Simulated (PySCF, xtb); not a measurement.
One start, two levels: PH3, start shape: T-shaped.

```xyz
4

P      0.0189    -0.2633     0.2417
H      0.4613     0.6745     1.2288
H     -0.4235    -1.2011    -0.7454
H     -0.0567     0.7899    -0.7250
```
Charge 0, spin multiplicity 1.

With GFN2-xTB in xtb 6.7.1 the first stationary point (first-order saddle, 1236i cm⁻¹; D3h, trigonal planar) lies 27.3 kcal/mol below the start; after following the imaginary mode down by a further 41.3 kcal/mol, the intended bonds are there, in a shape that is pyramidal, angles summing to 277°; point group C3v.

**Question.** What does B3LYP-D3(BJ)/def2-SVP, restricted, density fitting in PySCF give from the same start?

**Answer.** The same connectivity: the first stationary point (first-order saddle, 1111i cm⁻¹; D3h, trigonal planar) lies 35.4 kcal/mol below the start; after following the imaginary mode down by a further 36.1 kcal/mol, the intended bonds are there, in a shape that is pyramidal, angles summing to 279°; point group C3v.
Bonds (Å): P1–H2 1.430, P1–H3 1.430, P1–H4 1.430; angles (°): H2–P1–H3 93.0, H2–P1–H4 93.0, H3–P1–H4 93.0.  Bonds are judged by distance (1.2 times the sum of covalent radii, 1.32 for bridging hydrogen, 1.5 where pieces are held stiffly; atoms across a flat four-ring of two O, N, S or halogen bridges, and doubly bridged s-block atoms, are not joined).
